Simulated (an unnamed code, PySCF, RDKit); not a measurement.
Complex: H2O (SMILES O) (first 3 atoms) with ClF (SMILES FCl); geometry from B3LYP-D3(BJ)/def2-TZVP, rigid monomers moved along the line of their centres of mass till O1···Cl5 is 3.43 Å.
(charge 0, multiplicity 1):
```xyz
5

O     -0.329     0.464     0.027
H     -0.715    -0.333    -0.355
H      0.547     0.550    -0.368
F      0.546    -0.714     4.909
Cl     0.243    -0.304     3.319
```

Interaction energies are E(AB) − E(A) − E(B) at the monomers' geometry in the complex; basis-set methods are counterpoise corrected. Rows marked so take none.

Frozen-core correlation. CBS: X⁻³ extrapolation of the correlation energy, Hartree–Fock from the larger set. Rows in 6-311+G**, 6-31G* carry no dispersion term and start afresh at each structure (6-31G* with six Cartesian d functions).

Codes used: unnamed code (Gaussian basis) for Hartree–Fock, density functionals and correlated methods; PySCF for 6-311+G** rows, 6-31G* rows, the dispersion terms; RDKit for the force fields.

| level | interaction energy (kcal/mol) |
|---|---|
| MMFF94 | 0.00 |
| HF/6-31G* | -2.36 |
| PBE-D3(BJ)/def2-TZVPPD | -2.94 |
| BP86/6-31G* (no counterpoise) | [?] |
| B3LYP/6-311+G** (no counterpoise) | -2.61 |
| PBE0-D4/def2-TZVPPD | -2.66 |
| MP2/CBS(aug-cc-pV(T+d)Z, aug-cc-pV(Q+d)Z) | [?] |
| CCSD(T)/aug-cc-pV(T+d)Z | -2.40 |
| MP2/CBS(aug-cc-pV(T+d)Z, aug-cc-pV(Q+d)Z) + ΔCCSD(T)/aug-cc-pV(T+d)Z | -2.45 |

Problem. Fill in the missing entries.

Solution. 
- BP86/6-31G* (no counterpoise), interaction energy (kcal/mol): -3.22
- MP2/CBS(aug-cc-pV(T+d)Z, aug-cc-pV(Q+d)Z), interaction energy (kcal/mol): -2.51

The unnamed code is a quantum-chemistry and plane-wave program.
